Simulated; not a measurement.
A nudged elastic band was laid between two geometries of C₄H₆O₂ (12 atoms, charge 0, multiplicity 1).

Method: RKS PBE0-D4/def2-SVP.

* movable images: 1
* climbing image: no
* spring: 5.0 eV/Å²
* optimiser: quadratic models (default)
* start path: through a guess of the saddle point
* force threshold: 0.03 eV/Å
* iteration limit: 60
* end points: relaxed

Image 0:

```xyz
12
Properties=species:S:1:pos:R:3
C 0.008 -1.483 0.972
C 0.456 -0.442 0.258
O 1.598 0.236 0.516
C -0.260 0.152 -0.913
C -0.791 1.539 -0.622
O -1.852 1.944 -1.010
H -0.930 -1.971 0.709
H 0.568 -1.874 1.826
H 2.009 -0.123 1.311
H 0.464 0.261 -1.742
H -1.088 -0.479 -1.258
H -0.106 2.183 -0.013
```

Image 2:

```xyz
12
Properties=species:S:1:pos:R:3
C 0.466 -1.469 0.964
C 0.547 -0.039 0.508
O 1.125 0.817 1.132
C -0.142 0.300 -0.805
C -0.847 1.636 -0.764
O -1.885 1.855 -1.325
H -0.586 -1.739 1.152
H 1.054 -1.605 1.880
H 0.830 -2.145 0.174
H 0.666 0.394 -1.556
H -0.834 -0.476 -1.162
H -0.317 2.416 -0.163
```

**Question.** Which bonds break or form, and what moves?

**Answer.** Bonds broken: O3–H9. Bonds formed: C1–H9.

**Question.** Give the energies along the band, and the barrier.

**Answer.** It converged. The highest image is number 0 of 0 to 2, 0.0 kJ/mol above the first end and 51.9 kJ/mol above the last; the last end lies 51.9 kJ/mol below the first. The highest image is an end point: on this band no image between the ends rises above it. So few images can step over the top or miss a turn of the path. The orbitals stay closed-shell, which can raise the energy where a bond breaks towards radicals; this wasn't checked here.

```json
{"image": "0", "path coordinate (Å)": "0.00", "energy (kJ/mol)": "0.0", "O3–H9 (Å)": "0.96", "C1–H9 (Å)": "2.44"}
{"image": "1", "path coordinate (Å)": "2.14", "energy (kJ/mol)": "-36.9", "O3–H9 (Å)": "2.39", "C1–H9 (Å)": "1.10"}
{"image": "2", "path coordinate (Å)": "4.28", "energy (kJ/mol)": "-51.9", "O3–H9 (Å)": "3.13", "C1–H9 (Å)": "1.10"}
```

The run took 38 s on 2 threads of Intel(R) Xeon(R) Platinum 8488C (Sapphire Rapids), on a shared host, peak memory 0.28 GiB.
